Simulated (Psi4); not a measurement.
# CH2F2N (SMILES N[C](F)F): U-wB97X/6-311+G(d,p), part 2 of 2

Psi4 1.11. Earlier steps stand in the parts before.

### 3 The distorted shape: a single-point energy at U-wB97X/6-311+G(d,p)

input.dat reads:

```
memory 1600 MB

molecule geom {
  0 2
  N
  C 1 1.374099
  F 2 1.35349 1 116.04119
  F 2 1.552901 3 109.39515 1 132.8941
  H 1 1.011258 2 116.40855 3 130.74861
  H 1 1.009039 5 115.44159 2 140.671
  symmetry c1
  no_reorient
  no_com
}

set reference uks
set puream true
set e_convergence 1e-09
set d_convergence 1e-08
set scf_type pk
set dft_radial_points 99
set dft_spherical_points 590
set maxiter 200

energy_value, wavefunction = energy('wb97x/6-311+G**', return_wfn=True)
oeprop(wavefunction, 'LOWDIN_CHARGES', 'MAYER_INDICES', 'WIBERG_LOWDIN_INDICES', title='WB97X')
```

Launch:

```
$ psi4 input.dat output.dat -n 1
```

output.dat:

```text
Psi4 1.11 release

   => Loading Basis Set <=

    Name: 6-311+G**
    Role: ORBITAL
    Keyword: BASIS

         ---------------------------------------------------------
                                   SCF
                              UKS Reference
                        1 Threads,   1525 MiB Core
         ---------------------------------------------------------

  ==> Geometry <==

    Molecular point group: c1
    Full point group: C1

    Geometry (in Angstrom), charge = 0, multiplicity = 2:

       Center              X                  Y                   Z               Mass
    ------------   -----------------  -----------------  -----------------  -----------------
         N            0.316942049275     0.095313024485    -1.390755546114    14.003074004430
         C            0.316942049275     0.095313024485    -0.016656546114    12.000000000000
         F            0.316942049275    -1.120768868626     0.577548813460    18.998403162730
         F           -0.756171194288     0.996345733227     0.652723420770    18.998403162730
         H           -0.369220547568     0.686519538846    -1.840531591090     1.007825032230
         H            0.471604207508    -0.800220564842    -1.829228932671     1.007825032230

  Running in c1 symmetry.

  Rotational constants: A =      0.33536  B =      0.28291  C =      0.15842 [cm^-1]
  Rotational constants: A =  10053.96798  B =   8481.31912  C =   4749.37528 [MHz]
  Nuclear repulsion =  119.183635208477043

  Charge       = 0
  Multiplicity = 2
  Electrons    = 33
  Nalpha       = 17
  Nbeta        = 16

  ==> Algorithm <==

  SCF Algorithm Type is PK.
  DIIS enabled.
  MOM disabled.
  Fractional occupation disabled.
  Guess Type is SAD.
  Energy threshold   = 1.00e-09
  Density threshold  = 1.00e-08
  Integral threshold = 1.00e-12

  ==> Primary Basis <==

  Basis Set: 6-311+G**
    Blend: 6-311+G**
    Number of shells: 48
    Number of basis functions: 100
    Number of Cartesian functions: 104
    Spherical Harmonics?: true
    Max angular momentum: 2

  ==> DFT Potential <==

   => LibXC <=

    Version 7.1.2

   => Composite Functional: WB97X <=

    wB97X Hyb-GGA Exchange-Correlation Functional

    Deriv               =              1
    GGA                 =           TRUE
    Meta                =          FALSE

    Exchange Hybrid     =           TRUE
    MP2 Hybrid          =          FALSE

   => Exchange-Correlation Functionals <=

    1.0000   wB97X range-separated functional

   => Exact (HF) Exchange <=

    0.8423            HF,LR [omega = 0.3000]
    0.1577               HF

   => LibXC Density Thresholds  <==

    XC_HYB_GGA_XC_WB97X:  1.00E-14

   => Molecular Quadrature <=

    Radial Scheme          =       TREUTLER
    Pruning Scheme         =           NONE
    Nuclear Scheme         =       TREUTLER

    Blocking Scheme        =         OCTREE
    BS radius alpha        =              1
    Pruning alpha          =              1
    Radial Points          =             99
    Spherical Points       =            590
    Total Points           =         339304
    Total Blocks           =           2502
    Max Points             =            256
    Max Functions          =            100
    Weights Tolerance      =       1.00E-15

  ==> Integral Setup <==

  Using in-core PK algorithm.
   Calculation information:
      Number of atoms:                   6
      Number of AO shells:              48
      Number of primitives:             88
      Number of atomic orbitals:       104
      Number of basis functions:       100

      Integral cutoff                 1.00e-12
      Number of threads:                 1

  Performing in-core PK
  Using 38261325 doubles for integral storage.
  We computed 639392 shell quartets total.
  Whereas there are 692076 unique shell quartets.

  Computing range-separated integrals for PK
  We computed 639392 wK shell quartets total.
  Whereas there are 692076 wK unique shell quartets.

  ==> DiskJK: Disk-Based J/K Matrices <==

    J tasked:                  Yes
    K tasked:                  Yes
    wK tasked:                 Yes
    Omega:               3.000E-01
    Memory [MiB]:              762
    Schwarz Cutoff:          1E-12

  Cached 33.3% of DFT collocation blocks in 0.256 [GiB].

  Minimum eigenvalue in the overlap matrix is 1.6347861433E-03.
  Reciprocal condition number of the overlap matrix is 2.1597803429E-04.
    Using symmetric orthogonalization.

  ==> Pre-Iterations <==

  SCF Guess: Superposition of Atomic Densities via on-the-fly atomic UHF (no occupation information).

   -------------------------
    Irrep   Nso     Nmo
   -------------------------
     A        100     100
   -------------------------
    Total     100     100
   -------------------------

  ==> Iterations <==

                        Total Energy        Delta E     RMS |[F,P]|

   @UKS iter SAD:  -292.90928755009145   -2.92909e+02   0.00000e+00
   @UKS iter   1:  -293.53689287965341   -6.27605e-01   6.50130e-03 ADIIS/DIIS
   @UKS iter   2:  -293.55595184001771   -1.90590e-02   6.40129e-03 ADIIS/DIIS
   @UKS iter   3:  -293.68853473104798   -1.32583e-01   6.89146e-04 ADIIS/DIIS
   @UKS iter   4:  -293.68998156080687   -1.44683e-03   3.55808e-04 ADIIS/DIIS
   @UKS iter   5:  -293.69044727103648   -4.65710e-04   8.15832e-05 DIIS
   @UKS iter   6:  -293.69049005492548   -4.27839e-05   2.55824e-05 DIIS
   @UKS iter   7:  -293.69049658665716   -6.53173e-06   1.11615e-05 DIIS
   @UKS iter   8:  -293.69049810522290   -1.51857e-06   7.21748e-06 DIIS
   @UKS iter   9:  -293.69049856724246   -4.62020e-07   2.01153e-06 DIIS
   @UKS iter  10:  -293.69049864153891   -7.42965e-08   6.07745e-07 DIIS
   @UKS iter  11:  -293.69049865235866   -1.08197e-08   1.93750e-07 DIIS
   @UKS iter  12:  -293.69049865333398   -9.75319e-10   5.78863e-08 DIIS
   @UKS iter  13:  -293.69049865341918   -8.52083e-11   1.98615e-08 DIIS
   @UKS iter  14:  -293.69049865342885   -9.66338e-12   9.64271e-09 DIIS
  Energy and wave function converged.

  ==> Post-Iterations <==

   Electrons on quadrature grid:
      Nalpha   =   16.9999999739 ; deviation = -2.614e-08
      Nbeta    =   15.9999999887 ; deviation = -1.127e-08
      Ntotal   =   32.9999999626 ; deviation = -3.741e-08

   @Spin Contamination Metric:   3.403534115E-03
   @S^2 Expected:                7.500000000E-01
   @S^2 Observed:                7.534035341E-01
   @S   Expected:                5.000000000E-01
   @S   Observed:                5.000000000E-01

    Orbital Energies [Eh]
    ---------------------

    Alpha Occupied:

       1A    -24.789598     2A    -24.733457     3A    -14.452555
       4A    -10.467745     5A     -1.396584     6A     -1.287943
       7A     -1.092212     8A     -0.807531     9A     -0.705171
      10A     -0.686847    11A     -0.633982    12A     -0.618683
      13A     -0.558232    14A     -0.528730    15A     -0.510106
      16A     -0.465643    17A     -0.330279

    Alpha Virtual:

      18A      0.066420    19A      0.106918    20A      0.113145
      21A      0.120670    22A      0.128142    23A      0.163583
      24A      0.182525    25A      0.203424    26A      0.215079
      27A      0.230395    28A      0.275004    29A      0.290985
      30A      0.355951    31A      0.361960    32A      0.370618
      33A      0.377099    34A      0.407570    35A      0.414212
      36A      0.422712    37A      0.434913    38A      0.491455
      39A      0.584448    40A      0.632140    41A      0.637604
      42A      0.701009    43A      0.729478    44A      0.818853
      45A      0.845603    46A      0.864654    47A      0.938491
      48A      1.180754    49A      1.214450    50A      1.229660
      51A      1.379804    52A      1.405535    53A      1.454836
      54A      1.471449    55A      1.505491    56A      1.534980
      57A      1.595726    58A      1.628297    59A      1.650813
      60A      1.725253    61A      1.758412    62A      1.825758
      63A      1.921460    64A      1.961716    65A      2.066275
      66A      2.115667    67A      2.146618    68A      2.511520
      69A      2.526124    70A      2.608290    71A      2.719021
      72A      2.791566    73A      2.881039    74A      2.918220
      75A      3.032175    76A      3.186940    77A      3.326124
      78A      3.846743    79A      3.854058    80A      3.908279
      81A      3.912006    82A      3.929576    83A      3.958333
      84A      4.003705    85A      4.082673    86A      4.169529
      87A      4.382536    88A      4.759678    89A      4.864202
      90A      5.037324    91A      6.378332    92A      6.397913
      93A      6.446951    94A      6.476883    95A      6.544112
      96A      6.726655    97A     23.583376    98A     35.597995
      99A     66.739344   100A     66.798856

    Beta Occupied:

       1A    -24.787272     2A    -24.730686     3A    -14.449833
       4A    -10.456987     5A     -1.388318     6A     -1.279176
       7A     -1.083016     8A     -0.786805     9A     -0.697978
      10A     -0.676801    11A     -0.612297    12A     -0.601716
      13A     -0.548803    14A     -0.515983    15A     -0.506730
      16A     -0.439893

    Beta Virtual:

      17A      0.010476    18A      0.079971    19A      0.121157
      20A      0.124326    21A      0.135567    22A      0.141224
      23A      0.169139    24A      0.193857    25A      0.213021
      26A      0.221687    27A      0.237418    28A      0.277709
      29A      0.301548    30A      0.362879    31A      0.366683
      32A      0.373439    33A      0.387431    34A      0.416369
      35A      0.420561    36A      0.427484    37A      0.442036
      38A      0.493599    39A      0.585855    40A      0.639195
      41A      0.657795    42A      0.702523    43A      0.731739
      44A      0.824036    45A      0.846869    46A      0.871062
      47A      0.948484    48A      1.188622    49A      1.229122
      50A      1.245122    51A      1.385053    52A      1.409081
      53A      1.462394    54A      1.481379    55A      1.511834
      56A      1.538996    57A      1.621475    58A      1.645535
      59A      1.662712    60A      1.739645    61A      1.781306
      62A      1.840005    63A      1.930604    64A      1.968415
      65A      2.072373    66A      2.124563    67A      2.158522
      68A      2.523382    69A      2.543260    70A      2.618189
      71A      2.724938    72A      2.804919    73A      2.907694
      74A      2.938413    75A      3.038287    76A      3.193865
      77A      3.340948    78A      3.852021    79A      3.859683
      80A      3.912183    81A      3.917000    82A      3.937546
      83A      3.969146    84A      4.012640    85A      4.092492
      86A      4.175645    87A      4.391426    88A      4.767830
      89A      4.869703    90A      5.046047    91A      6.383186
      92A      6.403079    93A      6.455517    94A      6.480101
      95A      6.550532    96A      6.733139    97A     23.605988
      98A     35.601372    99A     66.741643   100A     66.801636

    Final Occupation by Irrep:
              A
    DOCC [    16 ]
    SOCC [     1 ]
    NA   [    17 ]
    NB   [    16 ]

  @UKS Final Energy:  -293.69049865342885

   => Energetics <=

    Nuclear Repulsion Energy =            119.1836352084770425
    One-Electron Energy =                -641.8400392152348104
    Two-Electron Energy =                 253.2529678414211105
    DFT Exchange-Correlation Energy =     -24.2870624880921930
    Empirical Dispersion Energy =           0.0000000000000000
    VV10 Nonlocal Energy =                  0.0000000000000000
    Total Energy =                       -293.6904986534288469

  UHF NO Occupations:
  HONO-2 :   15  A 1.9996880
  HONO-1 :   16  A 1.9989275
  HONO-0 :   17  A 1.0000000
  LUNO+0 :   18  A 0.0010725
  LUNO+1 :   19  A 0.0003120
  LUNO+2 :   20  A 0.0001411
  LUNO+3 :   21  A 0.0000615

Computation Completed

Properties will be evaluated at   0.000000,   0.000000,   0.000000 [a0]

Properties computed using the SCF density matrix

 Multipole Moments:

 ------------------------------------------------------------------------------------
     Multipole            Electronic (a.u.)      Nuclear  (a.u.)        Total (a.u.)
 ------------------------------------------------------------------------------------

 L = 1.  Multiply by 2.5417464519 to convert [e a0] to [Debye]
 Dipole X            :         -0.4389569            0.5094097            0.0704528
 Dipole Y            :         -0.4189502            0.0105070           -0.4084431
 Dipole Z            :          3.2565433           -4.5968316           -1.3402883
 Magnitude           :                                                    1.4029120

 ------------------------------------------------------------------------------------

	total time  =         29 seconds =       0.48 minutes

Properties will be evaluated at   0.000000,   0.000000,   0.000000 [a0]

Properties computed using the WB97X density matrix

  Lowdin Charges: (a.u.)
   Center  Symbol    Alpha    Beta     Spin     Total
       1     N     3.60077  3.45962  0.14114 -0.06039
       2     C     3.23795  2.55901  0.67893  0.20304
       3     F     4.59038  4.51546  0.07492 -0.10584
       4     F     4.68410  4.59705  0.08706 -0.28115
       5     H     0.44157  0.43301  0.00856  0.12542
       6     H     0.44523  0.43584  0.00939  0.11893

  Total alpha = 17.00000, Total beta = 16.00000, Total charge = -0.00000

  Mayer Bond Indices:

  Total Bond Index:
  Irrep: 1 Size: 6 x 6

                 1                   2                   3                   4                   5

    1     0.00000000000000     1.22881784988565    -0.02347778838770    -0.02685202439003     0.91255392701186
    2     1.22881784988565     0.00000000000000     1.02221903911166     0.88641780711308     0.01541449649763
    3    -0.02347778838770     1.02221903911166     0.00000000000000    -0.00929059055699     0.00557059998575
    4    -0.02685202439003     0.88641780711308    -0.00929059055699     0.00000000000000     0.01004586801632
    5     0.91255392701186     0.01541449649763     0.00557059998575     0.01004586801632     0.00000000000000
    6     0.91550253352240     0.01574060427617     0.00968555372666     0.00780748310141    -0.00327863850041

                 6

    1     0.91550253352240
    2     0.01574060427617
    3     0.00968555372666
    4     0.00780748310141
    5    -0.00327863850041
    6     0.00000000000000

  Alpha Contribution:
  Irrep: 1 Size: 6 x 6

                 1                   2                   3                   4                   5

    1     0.00000000000000     0.46905887239227    -0.01365005476603    -0.01491898243334     0.45764347521461
    2     0.46905887239227     0.00000000000000     0.43118284490808     0.36101074618709     0.00834222493282
    3    -0.01365005476603     0.43118284490808     0.00000000000000    -0.00721633937595     0.00186337973459
    4    -0.01491898243334     0.36101074618709    -0.00721633937595     0.00000000000000     0.00573871066196
    5     0.45764347521461     0.00834222493282     0.00186337973459     0.00573871066196     0.00000000000000
    6     0.45987153198390     0.00921770057270     0.00536184041886     0.00235785527213    -0.00195076377899

                 6

    1     0.45987153198390
    2     0.00921770057270
    3     0.00536184041886
    4     0.00235785527213
    5    -0.00195076377899
    6     0.00000000000000

  Beta Contribution:
  Irrep: 1 Size: 6 x 6

                 1                   2                   3                   4                   5

    1     0.00000000000000     0.75975897749339    -0.00982773362167    -0.01193304195670     0.45491045179725
    2     0.75975897749339     0.00000000000000     0.59103619420358     0.52540706092599     0.00707227156481
    3    -0.00982773362167     0.59103619420358     0.00000000000000    -0.00207425118104     0.00370722025116
    4    -0.01193304195670     0.52540706092599    -0.00207425118104     0.00000000000000     0.00430715735436
    5     0.45491045179725     0.00707227156481     0.00370722025116     0.00430715735436     0.00000000000000
    6     0.45563100153850     0.00652290370347     0.00432371330780     0.00544962782929    -0.00132787472142

                 6

    1     0.45563100153850
    2     0.00652290370347
    3     0.00432371330780
    4     0.00544962782929
    5    -0.00132787472142
    6     0.00000000000000

  Atomic Valences:

 #  #
 Irrep: 1
      1:    3.006544497642188
      2:    3.168609796884200
      3:    1.004706813879385
      4:    0.868128543283796
      5:    0.940306253011155
      6:    0.945457536126231

  Wiberg Bond Indices using Orthogonal Lowdin Orbitals:

  Total Bond Index:
  Irrep: 1 Size: 6 x 6

                 1                   2                   3                   4                   5

    1     0.00000000000000     1.49705177319630     0.15158189547828     0.12552297637684     0.97533763545313
    2     1.49705177319630     0.00000000000000     1.48070604052588     1.16106523717736     0.08558315040455
    3     0.15158189547828     1.48070604052588     0.00000000000000     0.12697422532314     0.01101471362214
    4     0.12552297637684     1.16106523717736     0.12697422532314     0.00000000000000     0.01640887021526
    5     0.97533763545313     0.08558315040455     0.01101471362214     0.01640887021526     0.00000000000000
    6     0.97758319215071     0.08656026246858     0.01919522171462     0.01069728940353     0.04098304030058

                 6

    1     0.97758319215071
    2     0.08656026246858
    3     0.01919522171462
    4     0.01069728940353
    5     0.04098304030058
    6     0.00000000000000

  Alpha Contribution:
  Irrep: 1 Size: 6 x 6

                 1                   2                   3                   4                   5

    1     0.00000000000000     0.70884940098924     0.07200132435697     0.06047844862384     0.49328788400729
    2     0.70884940098924     0.00000000000000     0.73963377873902     0.57401715078217     0.04325658314087
    3     0.07200132435697     0.73963377873902     0.00000000000000     0.06018223947419     0.00493823713735
    4     0.06047844862384     0.57401715078217     0.06018223947419     0.00000000000000     0.00919303889451
    5     0.49328788400729     0.04325658314087     0.00493823713735     0.00919303889451     0.00000000000000
    6     0.49497607228724     0.04432648312931     0.01041611255841     0.00440718973461     0.02111315506773

                 6

    1     0.49497607228724
    2     0.04432648312931
    3     0.01041611255841
    4     0.00440718973461
    5     0.02111315506773
    6     0.00000000000000

  Beta Contribution:
  Irrep: 1 Size: 6 x 6

                 1                   2                   3                   4                   5

    1     0.00000000000000     0.78820237220705     0.07958057112131     0.06504452775300     0.48204975144584
    2     0.78820237220705     0.00000000000000     0.74107226178687     0.58704808639519     0.04232656726368
    3     0.07958057112131     0.74107226178687     0.00000000000000     0.06679198584895     0.00607647648479
    4     0.06504452775300     0.58704808639519     0.06679198584895     0.00000000000000     0.00721583132074
    5     0.48204975144584     0.04232656726368     0.00607647648479     0.00721583132074     0.00000000000000
    6     0.48260711986347     0.04223377933927     0.00877910915621     0.00629009966892     0.01986988523285

                 6

    1     0.48260711986347
    2     0.04223377933927
    3     0.00877910915621
    4     0.00629009966892
    5     0.01986988523285
    6     0.00000000000000

  Atomic Valences:

 #  #
 Irrep: 1
      1:    3.727077472655268
      2:    4.310966463772673
      3:    1.789472096664061
      4:    1.440668598496136
      5:    1.129327409995666
      6:    1.135019006038024

    Psi4 run time: 0:00:29.40
```

Run time: 30 s. Hardware: 1 thread of Intel Xeon Platinum 8375C at 2.90GHz (Ice Lake), shared host; peak memory 0.78 GiB.

### 4 Results

What follows sums up all 2 parts.

Level: U-wB97X/6-311+G**.

```
                                                         quantity          value
                                        first shape: total energy  -293.70939 Eh
                                       first shape: dipole moment         2.78 D
                  first shape: HOMO energy (highest over α and β)       -8.34 eV
                   first shape: LUMO energy (lowest over α and β)        0.81 eV
                                                first shape: ⟨S²⟩          0.753
                            first shape: largest force on an atom     0.921 eV/Å
                                    distorted shape: total energy  -293.69050 Eh
                                   distorted shape: dipole moment         3.57 D
              distorted shape: HOMO energy (highest over α and β)       -8.99 eV
               distorted shape: LUMO energy (lowest over α and β)        0.29 eV
                                            distorted shape: ⟨S²⟩          0.753
energy change with the C2–F4 bond stretched from 1.350 to 1.553 Å       0.514 eV
```

What this shows: With the C2–F4 bond stretched from 1.350 to 1.553 Å the energy rises by 0.51 eV (11.9 kcal/mol). The first shape isn't relaxed at this level, so the change isn't measured from a minimum. The largest force (first shape) is 0.92 eV/Å: the shape isn't a stationary point for this species at this level.
